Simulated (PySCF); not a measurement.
# ClH2⁻: spin, charge, geometry and surroundings

How does ClH2⁻ answer to another spin, charge, distance or environment?

Computed with PySCF 2.14.0. Level: each script names its method and basis.

**1. Where the work starts**

ClH2⁻: 3 atoms, charge -1, spin multiplicity 1.

Bond lengths: Cl1–H3 1.370 Å.

Geometry (Å):

```xyz
3
ClH2
Cl    0.00000    0.00000   -0.02310
H     0.00000    0.00000    2.19390
H     0.00000    0.00000   -1.39280
```

**2. The base run**

Input file input.py:

```python
from pyscf import gto, scf

mol = gto.M(
    atom='Cl 0 0 -0.0231; H 0 0 2.1939; H 0 0 -1.3928',
    basis='sto-3g',
    charge=-1,
    spin=0,
    verbose=3,
)
mf = scf.UHF(mol)
mf.kernel()
mf.dip_moment()
print('orbital energies (hartree):', [e[max(0, n-3):n+3].round(4) for e, n in zip(mf.mo_energy, mol.nelec)])
```

Started as:

```console
> OMP_NUM_THREADS=1 python input.py
```

The log of this run is left out.

Base result: E(SCF) = -455.306506 Eh.

The dipole of an ion depends on the origin.

**3. Charge +1**

Run 1 changes charge: -1 → 1.

input.py: that of step 2 with these lines changed.

```diff
@@ -5,3 +5,3 @@
     basis='sto-3g',
-    charge=-1,
+    charge=1,
     spin=0,
```

Started as:

```console
> OMP_NUM_THREADS=1 python input.py
```

Standard output:

```text
converged SCF energy = -455.191974968836  <S^2> = 1.2787815e-10  2S+1 = 1

WARN: System has nonzero charge 1; the dipole moment is origin-dependent.
Location of origin: [0. 0. 0.]

Dipole moment(X, Y, Z, Debye):  0.00000,  0.00000,  5.70024
orbital energies (hartree): [array([-0.8209, -0.6663, -0.6663, -0.3668,  0.1128]), array([-0.8209, -0.6663, -0.6663, -0.3668,  0.1128])]
```

It took 0.95 s on 1 thread of Arm Neoverse N1, shared host.

Outcome: E(SCF) = -455.191975 Eh (+3.1166 eV from the base).

**4. Triplet**

Run 2 changes spin (2S): 0 → 2.

input.py: that of step 2 with these lines changed.

```diff
@@ -6,3 +6,3 @@
     charge=-1,
-    spin=0,
+    spin=2,
     verbose=3,
```

Started as:

```console
> OMP_NUM_THREADS=1 python input.py
```

Standard output:

```text
converged SCF energy = -455.260907053087  <S^2> = 2  2S+1 = 3

WARN: System has nonzero charge -1; the dipole moment is origin-dependent.
Location of origin: [0. 0. 0.]

Dipole moment(X, Y, Z, Debye):  0.00000,  0.00000,  1.17878
orbital energies (hartree): [array([-0.0088, -0.0088,  0.3202]), array([-0.0572,  0.0111,  0.0111,  0.5485,  0.9404])]
```

It took 0.92 s on 1 thread of Arm Neoverse N1, shared host.

Outcome: E(SCF) = -455.260907 Eh (+1.2408 eV from the base).

This is not the lowest spin state: the same input with spin=0 ends 1.24 eV lower.

**5. Lengths in bohr**

Run 3 changes length unit: angstrom → bohr.

input.py: that of step 2 with these lines changed.

```diff
@@ -7,2 +7,3 @@
     spin=0,
+    unit='bohr',
     verbose=3,
```

Started as:

```console
> OMP_NUM_THREADS=1 python input.py
```

Standard output:

```text
converged SCF energy = -454.159831521172  <S^2> = 1.7763568e-15  2S+1 = 1

WARN: System has nonzero charge -1; the dipole moment is origin-dependent.
Location of origin: [0. 0. 0.]

Dipole moment(X, Y, Z, Debye):  0.00000, -0.00000, -3.07382
orbital energies (hartree): [array([-0.1251, -0.1251,  0.3945,  1.584 ]), array([-0.1251, -0.1251,  0.3945,  1.584 ])]
```

Run time: 1 s. Hardware: 1 thread of Arm Neoverse N1, shared host.

The length unit (bohr) was meant as a poor choice, so the numbers below may not describe ClH2⁻ as the base run means it. This run: E(SCF) = -454.159832 Eh.

**6. Comparison**

```
                          run  E(SCF) (hartree)  from base (eV)  gap, α spin (eV)
                         base       -455.306506               0             10.11
                    charge +1       -455.191975         +3.1166              8.15
                      triplet       -455.260907         +1.2408               n/a
lengths in bohr (poor choice)       -454.159832  not comparable             32.37
```

What this shows: The highest filled level of this anion is positive: the basis lacks diffuse functions or the electron is not bound, so these numbers hang on the basis. The triplet solution found lies 1.24 eV above the base singlet at this geometry and level. Rows marked «poor choice» come from settings spoiled on purpose.
